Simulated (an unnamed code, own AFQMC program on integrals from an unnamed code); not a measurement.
The Ta2–F3 bond of TaCH3SF2, singlet, worked out

| atom | x (Å) | y (Å) | z (Å) |
| --- | --- | --- | --- |
| C | -0.9198 | -0.0875 | 0.5969 |
| Ta | 0.8409 | -0.0405 | -0.5918 |
| F | 1.9882 | -1.3398 | 0.1187 |
| F | 0.2779 | -0.2172 | -2.3697 |
| S | 1.6239 | 1.9354 | -0.2384 |
| H | -1.3996 | -1.0775 | 0.4830 |
| H | -0.6869 | 0.0766 | 1.6621 |
| H | -1.6326 | 0.6933 | 0.2835 |

The molecule and both fragments are relaxed with PBE0/def2-SVP; the fragments keep their bonds.

Basis def2-SVP with its core potentials. Only valence electrons are correlated. Integrals, coupled cluster, full CI and functionals: unnamed code; the random walks run on the same integrals in our own AFQMC program. The CISD trial takes its coefficients from CCSD amplitudes. Released means that phaseless walkers are propagated on without the constraint, phases kept. Error bars are statistical, one sigma. No spin–orbit coupling. The metal's outer-core s and p shells are frozen, which shifts wave-function levels against functionals.

Total energies in eV. CBS is CCSD(T) at the limit of def2-TZVPP/QZVPP (extrapolated itself); the highest rung of each member is named.

Cautions: no spin-orbit coupling; outer-core shells of the metal frozen; TaCH₃SF₂ (singlet): the released value is read at 1.20 1/Eh with a noise of 19 meV, more than in the cases checked (meV from the phaseless value at times in 1/Eh: -2 ± 14 at 0.24, 6 ± 14 at 0.48, 10 ± 16 at 0.80, 20 ± 19 at 1.20), released reference can be 30 meV off for metals; TaCH₃SF (doublet): the released value is read at 1.20 1/Eh with a noise of 20 meV, more than in the cases checked (meV from the phaseless value at times in 1/Eh: 4 ± 13 at 0.24, 8 ± 12 at 0.48, 5 ± 23 at 0.80, -24 ± 20 at 1.20), released reference can be 30 meV off for metals.

```csv
member,count,CCSD(T)/def2-SVP,highest rung in def2-SVP,which,CCSD(T)/CBS
"TaCH₃SF, doublet",+1,-16148.8170,-16148.9239 ± 0.0203,released AFQMC,-16165.6668
F (doublet),+1,-2705.7565,-2705.7621,FCI,-2712.1062
"TaCH₃SF₂, singlet",-1,-18861.0185,-18861.1017 ± 0.0193,released AFQMC,-18884.5241
```

**Question.** Work out the best estimate of the bond energy: the CCSD(T)/CBS difference plus the step from CCSD(T) to the highest rung.

**Answer.** Sums with the counts: CCSD(T)/CBS 6.7511 eV, highest rung 6.4157 eV, CCSD(T)/def2-SVP 6.4450 eV. The step is 6.4157 − 6.4450 = -0.0293 eV, so the best estimate is 6.7511 + (-0.0293) = 6.7218 eV = 155.0 kcal/mol, with sampling noise 0.028 eV. The step is under twice that noise, so its sign is open. The basis set is worth 0.306 eV of it. Zero-point, core-correlation and spin–orbit terms aren't in it. Past Ne the Hartree–Fock part of each CBS total tends to overshoot, since the cores don't follow the formula; that largely cancels in the difference.

Best estimates are given only where the step beyond CCSD(T) is under 0.3 eV and no member's determinant is very poor (T1 over 0.05, or 0.07 for open shells, ⟨S²⟩ too high by 0.3, two states mixed), so the hardest cases are missing from such tables.

Each member of a difference takes its own highest rung, so a best estimate needn't equal the limit plus the step of one row. Released energies are given only where the last usable release times agree within the noise; a slower fall can still hide under it. The exponents were fitted on light atoms, and def2 sets of heavy atoms don't grow evenly, so the limit is rough here.

Time and hardware: timed runs behind this (inputs of 7 to 8 atoms), on AMD EPYC 7R13 (Zen 3). Among them: PBE/def2-SVP in the unnamed code (2 runs), 3.3 to 4 s each on one thread; PBE0/def2-SVP in the unnamed code (2 runs), 6.5 to 7 s each on one thread; CCSD(T)/def2-SVP in the unnamed code (2 runs), 4.6 to 12 s each on one NVIDIA H100 GPU, with one thread. The hosts and some GPUs were shared, and the unnamed code was a development build.
